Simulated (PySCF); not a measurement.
Start geometry of thioacetone, `CC(C)=S` from GFN2-xTB (Å):
```
atom  x, y, z in Å
C1    -1.245   -0.162    0.252
C2    -0.050    0.348   -0.475
C3     1.280   -0.064    0.054
S4    -0.190    1.306   -1.779
H5    -1.218    0.162    1.293
H6    -1.246   -1.253    0.251
H7    -2.161    0.196   -0.210
H8     2.083    0.358   -0.544
H9     1.392    0.266    1.087
H10    1.364   -1.151    0.048
```

Question: What comes out of this run: CAM-B3LYP/6-31+G* geometry optimisation, gas phase (PySCF 2.14.0)?

Answer: 
```
atom  x, y, z in Å
C1    -1.2003   -0.0730    0.3070
C2    -0.0107    0.4598   -0.4425
C3     1.3218    0.0331    0.1078
S4    -0.1547    1.4213   -1.7469
H5    -1.1545    0.2445    1.3566
H6    -1.1793   -1.1703    0.3104
H7    -2.1394    0.2665   -0.1300
H8     2.1494    0.4432   -0.4711
H9     1.4162    0.3571    1.1522
H10    1.3915   -1.0622    0.1122
```

The energy falls by 0.40 kcal/mol over 4 energy and gradient evaluations, the largest force component goes from 0.0065 to 1.3e-04 Eh/bohr, and the atoms move by 0.025 Å rms after alignment. Among the bonds, C1–C2 and C2–C3 change most and about equally (+0.014 Å). Bonds longer at the end by more than 0.005 Å: 6 of 9; shorter: 0. Rotational constants go from 8754, 5035, 3328 to 8767, 4910, 3275 MHz. The orientation of the end geometry is arbitrary; only internal coordinates are fixed.

The run used 88 basis functions and 27 SCF cycles in all.

Whether it is a minimum is left open (no frequencies).

Timing: the CAM-B3LYP/6-31+G* geometry optimisation behind this (10 atoms in its input) took 6.1 s of wall time on one thread of AMD EPYC 9R45, with a peak memory of 0.47 GiB. The host was shared, so the time is rough.
